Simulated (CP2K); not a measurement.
# C3H6F2 (1,3-difluoropropane) at SVWN5/cc-pVDZ, part 2 of 2

CP2K 2026.2.

## 3. The triplet at the same level

The input, gas.inp:

```
&FORCE_EVAL
  METHOD QUICKSTEP
  &DFT
    BASIS_SET_FILE_NAME ./cc_pvdz.basis
    POTENTIAL_FILE_NAME POTENTIAL
    MULTIPLICITY 3
    LSD T
    &QS
      METHOD GAPW
      EPS_DEFAULT 1.0E-10
    &END QS
    # real-space grids
    &MGRID
      CUTOFF 280
      REL_CUTOFF 50
      NGRIDS 4
    &END MGRID
    # isolated system
    &POISSON
      PERIODIC NONE
      POISSON_SOLVER MULTIPOLE
    &END POISSON
    &SCF
      SCF_GUESS ATOMIC
      EPS_SCF 1.0E-06
      MAX_SCF 40
      &OT
        MINIMIZER CG
        PRECONDITIONER FULL_SINGLE_INVERSE
        LINESEARCH 3PNT
      &END OT
      &OUTER_SCF
        EPS_SCF 1.0E-06
        MAX_SCF 10
      &END OUTER_SCF
    &END SCF
    &XC
      &XC_FUNCTIONAL
        &LDA_X
        &END LDA_X
        &LDA_C_VWN
        &END LDA_C_VWN
      &END XC_FUNCTIONAL
    &END XC
    &PRINT
      &MOMENTS
        PERIODIC F
        REFERENCE COM
        MAX_MOMENT 1
      &END MOMENTS
      &MO_CUBES
        NLUMO 1
        NHOMO -1
        WRITE_CUBE F
      &END MO_CUBES
      &LOWDIN ON
      &END LOWDIN
      &HIRSHFELD OFF
      &END HIRSHFELD
      &MO_MOLDEN ON
        NDIGITS 8
        NLUMO 1
      &END MO_MOLDEN
    &END PRINT
  &END DFT
  &SUBSYS
    # box in angstrom
    &CELL
      ABC 10.9 10.6 9.9
      PERIODIC NONE
    &END CELL
    &COORD
      F      3.480000     6.740800     4.884400
      C      4.729100     6.308800     5.292100
      C      5.069400     5.009300     4.603700
      C      6.411900     4.469900     5.026200
      F      7.420000     5.348300     4.660300
      H      4.699900     6.183400     6.380100
      H      5.452400     7.089900     5.045600
      H      5.056200     5.153800     3.519900
      H      4.306300     4.261900     4.844400
      H      6.470600     4.340000     6.112300
      H      6.617800     3.510100     4.545600
    &END COORD
    &KIND F
      BASIS_SET cc-pVDZ
      POTENTIAL ALL
      LEBEDEV_GRID 194
      RADIAL_GRID 100
    &END KIND
    &KIND C
      BASIS_SET cc-pVDZ
      POTENTIAL ALL
      LEBEDEV_GRID 194
      RADIAL_GRID 100
    &END KIND
    &KIND H
      BASIS_SET cc-pVDZ
      POTENTIAL ALL
      LEBEDEV_GRID 194
      RADIAL_GRID 100
    &END KIND
  &END SUBSYS
&END FORCE_EVAL
&GLOBAL
  PROJECT gas
  RUN_TYPE ENERGY
  PRINT_LEVEL MEDIUM
&END GLOBAL
```

Command:

```console
OMP_NUM_THREADS=1 cp2k.psmp gas.inp > gas.out
```

The log of the run:

```text
CP2K| version string:                                       CP2K version 2026.2
 CP2K| Input file name                                                   gas.inp

 GLOBAL| Basis set file name                                     ./cc_pvdz.basis
 GLOBAL| Potential file name                                           POTENTIAL
 GLOBAL| Coordinate file name                                      __STD_INPUT__
 GLOBAL| Method name                                                        CP2K
 GLOBAL| Project name                                                        gas
 GLOBAL| Run type                                                         ENERGY
 GLOBAL| FFT library                                                       FFTW3
 GLOBAL| Diagonalization library                                       ScaLAPACK
 GLOBAL| Global print level                                               MEDIUM
 GLOBAL| Total number of message passing processes                             1
 GLOBAL| Number of threads for this process                                    1
 GLOBAL| CPU model name                                                  UNKNOWN

 CELL| Volume [angstrom^3]:                                          1143.846000
 CELL| Vector a [angstrom]:      10.900     0.000     0.000   |a| =    10.900000
 CELL| Vector b [angstrom]:       0.000    10.600     0.000   |b| =    10.600000
 CELL| Vector c [angstrom]:       0.000     0.000     9.900   |c| =     9.900000
 CELL| Angle (b,c), alpha [degree]:                                    90.000000
 CELL| Angle (a,c), beta  [degree]:                                    90.000000
 CELL| Angle (a,b), gamma [degree]:                                    90.000000
 CELL| Numerically orthorhombic:                                             YES
 CELL| Periodicity                                                          NONE

 GENERATE|  Preliminary Number of Bonds generated:                             0
 GENERATE|  Achieved consistency in connectivity generation.

 PW_GRID| Information for grid number                                          1
 PW_GRID| Cutoff [a.u.]                                                     26.8
 PW_GRID| spherical cutoff:                                                   NO
 PW_GRID|   Bounds   1              0      49                Points:          50
 PW_GRID|   Bounds   2              0      49                Points:          50
 PW_GRID|   Bounds   3              0      49                Points:          50
 PW_GRID| Volume element (a.u.^3)  0.6175E-01     Volume (a.u.^3)      7719.0555
 PW_GRID| Grid span                                                    HALFSPACE

 DFT| Spin unrestricted (spin-polarized) Kohn-Sham calculation               UKS
 DFT| Multiplicity                                                             3
 DFT| Number of spin states                                                    2
 DFT| Charge                                                                   0
 DFT| Self-interaction correction (SIC)                                       NO
 DFT| Cutoffs: density                                              1.000000E-10
 DFT|          gradient                                             1.000000E-10
 DFT|          tau                                                  1.000000E-10
 DFT|          cutoff_smoothing_range                               0.000000E+00
 DFT| XC density smoothing                                                  NONE
 DFT| XC derivatives                                                          PW

 FUNCTIONAL| LDA_X:
 FUNCTIONAL| {scale=1.000, spin-polarized}
 FUNCTIONAL| LDA_C_VWN:
 FUNCTIONAL| {scale=1.000, spin-polarized}

 QS| Method:                                                                GAPW
 QS| Density plane wave grid type                        NON-SPHERICAL FULLSPACE
 QS| Number of grid levels:                                                    4
 QS| Density cutoff [a.u.]:                                                140.0
 QS| Multi grid cutoff [a.u.]: 1) grid level                               140.0
 QS|                           2) grid level                                46.7
 QS|                           3) grid level                                15.6
 QS|                           4) grid level                                 5.2
 QS| Grid level progression factor:                                          3.0
 QS| Relative density cutoff [a.u.]:                                        25.0
 QS| Interaction thresholds: eps_pgf_orb:                                1.0E-05
 QS|                         eps_filter_matrix:                          0.0E+00
 QS|                         eps_core_charge:                            1.0E-12
 QS|                         eps_rho_gspace:                             1.0E-10
 QS|                         eps_rho_rspace:                             1.0E-10
 QS|                         eps_gvg_rspace:                             1.0E-05
 QS|                         eps_ppl:                                    1.0E-02
 QS|                         eps_ppnl:                                   1.0E-07
 QS| GAPW|      One center basis from orbital basis primitives
 QS| GAPW|                   eps_fit:                                    1.0E-04
 QS| GAPW|                   eps_iso:                                    1.0E-12
 QS| GAPW|                   eps_svd:                                    1.0E-08
 QS| GAPW|                   eps_cpc:                                    1.0E-10
 QS| GAPW|   atom-r-grid: quadrature:                                     GC_LOG
 QS| GAPW|      atom-s-grid:  max l :                                          4
[... 215 lines left out ...]
  Decoupling Energy:                                               0.0012633515
[... 41 lines left out ...]
  Decoupling Energy:                                               0.0000790194
[... 41 lines left out ...]
  Decoupling Energy:                                               0.0000499008
[... 41 lines left out ...]
  Decoupling Energy:                                               0.0001348147
[... 41 lines left out ...]
  Decoupling Energy:                                               0.0001237916
[... 41 lines left out ...]
  Decoupling Energy:                                               0.0000545996
[... 64 lines left out ...]
  Decoupling Energy:                                               0.0000369512
[... 41 lines left out ...]
  Decoupling Energy:                                               0.0000089512
[... 41 lines left out ...]
  Decoupling Energy:                                              -0.0000033197
[... 41 lines left out ...]
  Decoupling Energy:                                              -0.0000185438
[... 41 lines left out ...]
  Decoupling Energy:                                              -0.0000322238
[... 41 lines left out ...]
  Decoupling Energy:                                              -0.0000343037
[... 64 lines left out ...]
  Decoupling Energy:                                              -0.0000252273
[... 41 lines left out ...]
  Decoupling Energy:                                              -0.0000042970
[... 41 lines left out ...]
  Decoupling Energy:                                               0.0000096626
[... 41 lines left out ...]
  Decoupling Energy:                                               0.0000120547
[... 41 lines left out ...]
  Decoupling Energy:                                               0.0000154890
[... 41 lines left out ...]
  Decoupling Energy:                                               0.0000097159
[... 64 lines left out ...]
  Decoupling Energy:                                               0.0000073460
[... 41 lines left out ...]
  Decoupling Energy:                                               0.0000030711
[... 42 lines left out ...]
  Decoupling Energy:                                              -0.0000161959
[... 41 lines left out ...]
  Decoupling Energy:                                              -0.0000162547
[... 41 lines left out ...]
  Decoupling Energy:                                              -0.0000163743
[... 41 lines left out ...]
  Decoupling Energy:                                              -0.0000164243
[... 41 lines left out ...]
  Decoupling Energy:                                              -0.0000164867
[... 53 lines left out ...]
  Core Hamiltonian energy:                                    -28.46233975240007
[... 52 lines left out ...]
  Decoupling Energy:                                              -0.0000164904
[... 41 lines left out ...]
  Decoupling Energy:                                              -0.0000164561
[... 41 lines left out ...]
  Decoupling Energy:                                              -0.0000164375
[... 41 lines left out ...]
  Decoupling Energy:                                              -0.0000164231
[... 41 lines left out ...]
  Decoupling Energy:                                              -0.0000164248
[... 51 lines left out ...]
  Exchange-correlation energy:                                -14.24656020229532
[... 54 lines left out ...]
  Decoupling Energy:                                              -0.0000164416
[... 41 lines left out ...]
  Decoupling Energy:                                              -0.0000164536
[... 41 lines left out ...]
  Decoupling Energy:                                              -0.0000164689
[... 41 lines left out ...]
  Decoupling Energy:                                              -0.0000164766
[... 41 lines left out ...]
  Decoupling Energy:                                              -0.0000164854
[... 54 lines left out ...]
  outer SCF iter =   10 RMS gradient =   0.19E-05 energy =       -314.9218974787
[... 51 lines left out ...]
  Decoupling Energy:                                              -0.0000164844
[... 41 lines left out ...]
  Decoupling Energy:                                              -0.0000164793
[... 41 lines left out ...]
  Decoupling Energy:                                              -0.0000164769
[... 41 lines left out ...]
  Decoupling Energy:                                              -0.0000164758
[... 42 lines left out ...]
  *** SCF run converged in    35 steps ***
[... 8 lines left out ...]
  Overlap energy of the core charge distribution:               0.00000492701387
  Self energy of the core charge distribution:               -304.92786297996633
  Core Hamiltonian energy:                                    -28.46232530701150
  Hartree energy:                                              78.73751382267889
  Exchange-correlation energy:                                -14.24655537722581

  GAPW| Exc from hard and soft atomic rho1:                   -22.65412199290456
  GAPW| local Eh = 1 center integrals:                        -23.36855057221978

  Total energy:                                              -314.92189747963522

  outer SCF iter =   11 RMS gradient =   0.93E-06 energy =       -314.9218974796
  outer SCF loop converged in  11 iterations or 1283 steps

  Using OT eigensolver for additional unoccupied orbitals spin            1
  Lowest Eigenvalues of the unoccupied subspace spin            1
 -----------------------------------------------------
 OT| Eigensolver reached convergence in 63 iterations
       0.02739250

  Using OT eigensolver for additional unoccupied orbitals spin            2
  Lowest Eigenvalues of the unoccupied subspace spin            2
 -----------------------------------------------------
 OT| Eigensolver reached convergence in 59 iterations
      -0.30088792

 MO_MOLDEN| Writing      1 unoccupied orbitals to molden file

  Integrated spin density:                                          1.9999950695
  Integrated absolute spin density:                                 2.0097126988
  Ideal and single determinant S**2 :                    2.000000       2.000832

 !-----------------------------------------------------------------------------!
                     Mulliken Population Analysis

 #  Atom  Element  Kind  Atomic population (alpha,beta) Net charge  Spin moment
       1     F        1         4.670307     4.413297    -0.083604     0.257010
       2     C        2         3.148038     2.823828     0.028134     0.324210
       3     C        2         3.097106     3.009632    -0.106738     0.087473
[... 7 lines of this table left out ...]
      11     H        3         0.828195     0.328156    -0.156351     0.500039
 # Total charge and spin       22.000000    20.000000    -0.000000     2.000000

 !-----------------------------------------------------------------------------!

 LOWDIN POPULATION ANALYSIS

 #  Atom  Element  Kind  Atomic population (alpha,beta) Net charge  Spin moment
       1     F        1         4.658193     4.388225    -0.046418     0.269968
       2     C        2         3.250111     2.941631    -0.191742     0.308479
       3     C        2         3.241332     3.072111    -0.313444     0.169221
[... 7 lines of this table left out ...]
      11     H        3         0.649411     0.323344     0.027245     0.326066
 # Total charge and spin       22.000000    20.000000    -0.000000     2.000000

 ELECTRIC/MAGNETIC MOMENTS
  Reference Point [Bohr]             10.25713661     10.62143887      9.23304554
  Charges
    Electronic=    -42.00000000    Core=    42.00000000    Total=    -0.00000000
  Dipoles are based on the traditional operator.
  Dipole moment [Debye]
    X= -0.3803891E+00 Y=  0.1049495E+01 Z=  0.3760096E+00  Total=      1.1779295

  Eigenvalues of the occupied subspace spin            1
 ---------------------------------------------
     -24.15117830    -24.13525763     -9.87965465     -9.87714151
      -9.82552425     -1.14065677     -1.13205685     -0.75884769
      -0.65892688     -0.58120554     -0.50403574     -0.49954322
      -0.48544634     -0.46261888     -0.44950856     -0.41836291
      -0.37799749     -0.35540163     -0.32862947     -0.32614885
      -0.31316361     -0.00001388
 Fermi Energy [eV] :   -0.000378

  Eigenvalues of the occupied subspace spin            2
 ---------------------------------------------
     -24.14381125    -24.12515489     -9.87448143     -9.87086721
      -9.82260779     -1.12796531     -1.11433787     -0.74481707
      -0.64212527     -0.56975002     -0.48842834     -0.48610575
      -0.46837304     -0.45133329     -0.43254538     -0.40342773
      -0.36646140     -0.33662622     -0.31627314     -0.30402629
 Fermi Energy [eV] :   -8.272976

  Using OT eigensolver for additional unoccupied orbitals spin            1
  Lowest Eigenvalues of the unoccupied subspace spin            1
 -----------------------------------------------------
 OT| Eigensolver reached convergence in 63 iterations
       0.02739250

  Using OT eigensolver for additional unoccupied orbitals spin            2
  Lowest Eigenvalues of the unoccupied subspace spin            2
 -----------------------------------------------------
 OT| Eigensolver reached convergence in 59 iterations
      -0.30088792

 HOMO - LUMO gap [eV] :    0.745766
 HOMO - LUMO gap [eV] :    0.085399

 ENERGY| Total FORCE_EVAL ( QS ) energy [hartree]           -314.921897479635220

 MEMORY| Estimated peak process memory [MiB]                                 645

 -------------------------------------------------------------------------------
 ----                             MULTIGRID INFO                            ----
 -------------------------------------------------------------------------------
 count for grid        1:          24633          cutoff [a.u.]          140.00
 count for grid        2:           2645          cutoff [a.u.]           46.67
 count for grid        3:            847          cutoff [a.u.]           15.56
 count for grid        4:             28          cutoff [a.u.]            5.19
 total gridlevel count  :          28153

 -------------------------------------------------------------------------------
 -                                                                             -
 -                                T I M I N G                                  -
 -                                                                             -
 -------------------------------------------------------------------------------
 SUBROUTINE                       CALLS  ASD         SELF TIME        TOTAL TIME
                                MAXIMUM       AVERAGE  MAXIMUM  AVERAGE  MAXIMUM
 CP2K                                 1  1.0    0.016    0.016 1140.274 1140.274
 qs_energies                          1  2.0    0.000    0.000 1139.938 1139.938
 scf_env_do_scf                       1  3.0    0.002    0.002 1138.401 1138.401
 scf_env_do_scf_inner_loop         1283  4.0    0.105    0.105 1128.320 1128.320
 qs_ks_update_qs_env               1294  5.0    0.010    0.010  819.443  819.443
 rebuild_ks_matrix                 1283  6.0    0.004    0.004  819.303  819.303
 qs_ks_build_kohn_sham_matrix      1283  7.0    0.188    0.188  819.300  819.300
 xc_functional_eval               59018 10.0    0.252    0.252  520.631  520.631
 libxc_lsd_eval                   59018 11.0  520.195  520.195  520.378  520.378
 qs_vxc_create                     1283  8.0    0.021    0.021  361.208  361.208
 xc_rho_set_and_dset_create        1283 10.0    0.083    0.083  355.490  355.490
 fft_wrap_pw1pw2                  18038  8.7    0.264    0.264  319.821  319.821
 qs_rho_update_rho_low             1284  5.0    0.020    0.020  308.379  308.379
 calculate_rho_elec                2568  6.0   10.507   10.507  305.274  305.274
 fft_wrap_pw1pw2_140               7724  9.7    1.883    1.883  295.929  295.929
 -------------------------------------------------------------------------------

 -------------------------------------------------------------------------------
```

Run time: 19 min. Hardware: 1 thread of Arm Neoverse V1, shared host; peak memory 0.63 GiB.

## 4. What came out

This closing draws on all 2 parts.

At SVWN5/cc-pVDZ:

| quantity | value |
| --- | --- |
| singlet: total energy | -315.22196 Eh |
| singlet: dipole moment | 1.70 D |
| singlet: HOMO energy | -7.32 eV |
| singlet: LUMO energy | 0.75 eV |
| singlet: HOMO–LUMO gap | 8.07 eV |
| triplet: total energy | -314.92190 Eh |
| triplet: dipole moment | 1.18 D |
| triplet: HOMO energy (highest over α and β) | 0.00 eV |
| triplet: ⟨S²⟩ | 2.001 |
| vertical energy of the triplet above the singlet | 8.165 eV |

What this shows: At this shape the triplet lies 8.17 eV (188 kcal/mol) above the singlet.
